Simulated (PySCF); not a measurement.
C4H5NO.
SMILES with atom numbers: `[NH2:1][c:2]1[cH:3][cH:4][o:5][cH:6]1` (hydrogens: H7, H8 on N1; H9 on C3; H10 on C4; H11 on C6)

Structure used (PBE0-D3(BJ)/def2-SVP), in Å, numbered top down from 1:
```xyz
11
C4H5NO angstrom
N      1.782    0.021    0.258
C      0.405    0.007    0.088
C     -0.394    1.109   -0.369
C     -1.688    0.682   -0.316
O     -1.756   -0.578    0.131
C     -0.486   -0.996    0.375
H      2.203   -0.899    0.314
H      2.269    0.593   -0.421
H     -0.041    2.089   -0.683
H     -2.632    1.162   -0.562
H     -0.370   -2.006    0.756
```

Computed, not measured: TDDFT CAM-B3LYP/def2-SVPD, vertical, gas phase, core orbitals frozen in the response in PySCF 2.14.0, density-fitted response routines.

Ground-to-excited transition dipoles (e·a0, same axes as the geometry; the sign carries no meaning), for the states with f of 0.002 or more among the lowest 8:

```csv
state,E (hartree),μx,μy,μz
S1,0.1990,0.091,0.049,-0.086
S2,0.2072,-0.138,0.718,-0.234
S4,0.2396,0.002,0.124,-0.274
S5,0.2450,0.263,-0.339,0.035
S6,0.2579,0.020,0.012,0.255
S7,0.2652,-0.107,0.195,0.214
S8,0.2693,1.072,0.083,-0.033
```

(1) What oscillator strength does each state have?

(2) What angle do the transition dipoles of S4 and S6 make?

(3) How is the summed strength of these states shared among x, y and z?

(4) What peak molar absorption coefficient would the strongest computed level give as a lone Gaussian band 0.4 eV wide at half height?

Results:

(1) f = (2/3) ΔE |μ|² with ΔE in hartree (27.2114 eV).

```json
{"state": "S1", "|μ|² (au)": "0.018", "|μ| (D)": "0.34", "f": "0.002"}
{"state": "S2", "|μ|² (au)": "0.590", "|μ| (D)": "1.95", "f": "0.081"}
{"state": "S4", "|μ|² (au)": "0.090", "|μ| (D)": "0.76", "f": "0.014"}
{"state": "S5", "|μ|² (au)": "0.185", "|μ| (D)": "1.09", "f": "0.030"}
{"state": "S6", "|μ|² (au)": "0.066", "|μ| (D)": "0.65", "f": "0.011"}
{"state": "S7", "|μ|² (au)": "0.095", "|μ| (D)": "0.78", "f": "0.017"}
{"state": "S8", "|μ|² (au)": "1.158", "|μ| (D)": "2.74", "f": "0.208"}
```

(2) |cos θ| = |μa·μb| / (|μa| |μb|) = 0.89, so θ ≈ 27° (taken between 0 and 90°, since the signs are arbitrary).

(3) (2/3) Σ ΔE μα² gives 0.224 for x, 0.101 for y and 0.040 for z, 0.364 in all.

(4) ε(max) = 2.175×10⁸ f / FWHM, with the width in cm⁻¹. S8: 2.175×10⁸ × 0.2078 / 3226 ≈ 14000 L mol⁻¹ cm⁻¹.

All these states lie below the vertical ionisation energy of 8.01 eV (ΔSCF).

Timing: the TDDFT CAM-B3LYP/def2-SVPD run behind this (11 atoms in its input) took 40 s of wall time on one thread (processor not recorded).
